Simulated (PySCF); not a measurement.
Molecule: `C(/C(C)C)=C\F`, C₅H₉F.

Geometry (Å), atoms numbered from 1 in this order:
```xyz
15

C    -0.833    1.504   -1.177
C    -0.437    0.400   -0.197
C    -1.597   -0.566    0.045
C     0.777   -0.336   -0.687
C     1.936   -0.379   -0.040
F     2.995   -1.039   -0.509
H    -0.014    2.225   -1.318
H    -1.081    1.081   -2.164
H    -1.718    2.053   -0.818
H    -0.180    0.874    0.767
H    -1.329   -1.334    0.786
H    -1.877   -1.083   -0.887
H    -2.487   -0.030    0.410
H     0.701   -0.871   -1.641
H     2.136    0.113    0.918
```

Geometry PBE0-D3(BJ)/def2-SVP throughout; GIAO in PySCF 2.14.0 with density-fitted response routines, gas phase, one conformer, non-relativistic; equivalent atoms averaged; functional PBE0.

For orientation, 6-31G* gives these absolute shieldings σ: C5 51.3, C4 82.0, C2 166.9, C1/C3 170.2, F6 313.5, H15 25.41, H14 26.89, H10 29.77, H7/H8/H9/H11/H12/H13 30.90 ppm.

A run gave: C5 47.1, C4 76.3, C2 166.6, C1/C3 169.3, F6 315.2, H15 24.99, H14 26.28, H10 29.50, H7/H8/H9/H11/H12/H13 30.42 ppm (absolute shieldings σ).

Problem. Which basis set was used in that run?
A. def2-SVP
B. def2-TZVP
C. pcSseg-1
D. STO-3G
E. 6-311+G(2d,p)

Solution. A. C5 tells them apart best: def2-SVP gives 47.1, pcSseg-1 gives 28.2, def2-TZVP gives 31.5, 6-311+G(2d,p) gives 32.7, STO-3G gives 113.9 ppm.

Wall-clock times with 15 atoms in the input: PBE0/STO-3G NMR shielding, 3 s; PBE0/6-31G* NMR shielding, 8.7 s; PBE0/def2-SVP NMR shielding, 11 s; PBE0/pcSseg-1 NMR shielding, 13 s; PBE0/6-311+G(2d,p) NMR shielding, 25 s; PBE0/def2-TZVP NMR shielding, 30 s. They ran on one thread (processor not recorded). Each time covers all that its run computed.
